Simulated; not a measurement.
Input file:

```yaml
crystal:
  periodic: [false, false, false]
  atoms:
    - {symbol: Al, position_ang: [-0.015433, -0.009008, 0.030111]}
    - {symbol: O, position_ang: [-0.016266, -0.025151, -1.574790]}
    - {symbol: H, position_ang: [0.031698, 0.034159, 1.544679]}
basis:
  gaussian: {orbitals: def2-SVP, fitting: {mean_field: def2-universal-jkfit}}
hamiltonian: {pseudopotentials: {relativity: scalar}}
correlation: {active_space: {ras: {orbitals: [5, 0, 26], electrons: 10, max_holes: 2, max_particles: 2}, fixed_orbitals: true}}
output: {forces: true}
```

```sh
$ dft run in.yaml --threads 1 --pin off --events-out ev --progress --plain --max-ram 2393MiB
```

Log:

```
223 factors; integrals over basis functions are off by at most 3.4e-1 eV
mean field evaluation 1: about -8636.3971 eV, gradient 5.2e1 eV
mean field evaluation 2: about -8630.5384 eV, gradient 7.6e1 eV
mean field evaluation 4: about -8642.8598 eV, gradient 7.1e-1 eV
mean field evaluation 8: about -8642.8641 eV, gradient 1.0e-6 eV
mean field -8642.86410256 eV, -317.6193974252 hartree, gradient 1.0e-6 eV, S^2 0.000000; 0 other end points of the search recorded, 0 dependent functions left out
reference -8642.86410256 eV, -317.6193974252 hartree; 11, 11 occupied and 26, 26 virtual orbitals, 223 factors
state -8649.66037635 eV, -317.8691558804 hartree
the calculation of the forces begins
Total energy: -8649.66037635 eV, -317.8691558804 hartree
Relativity: scalar
Atom 0 at    -0.015433    -0.009008     0.030111 Å, force     0.039376     0.013987    -0.999923 eV/Å
Atom 1 at    -0.016266    -0.025151    -1.574790 Å, force    -0.028500    -0.013549     0.372347 eV/Å
Atom 2 at     0.031698     0.034159     1.544679 Å, force    -0.010876    -0.000439     0.627576 eV/Å
Dipole moment:    -0.011326     0.002116     0.917599 e Å
```

Natural occupations: 1.9849 1.9716 1.9617 1.9581 1.9581 0.0346 0.0343 0.0335 0.0111 0.0095 0.0049 0.0049 0.0048 0.0042 0.0041 0.0041 0.0033 0.0033 0.0016 0.0016 0.0012 0.0008 0.0008 0.0006.

Forces (eV/Å):
```
Al   0.039  0.014 -1.000
O   -0.029 -0.014  0.372
H   -0.011  0.000  0.628
```

Ran on 1 thread of Arm Neoverse V2, shared host: 0.54 s wall, 0.09 GiB peak host memory.
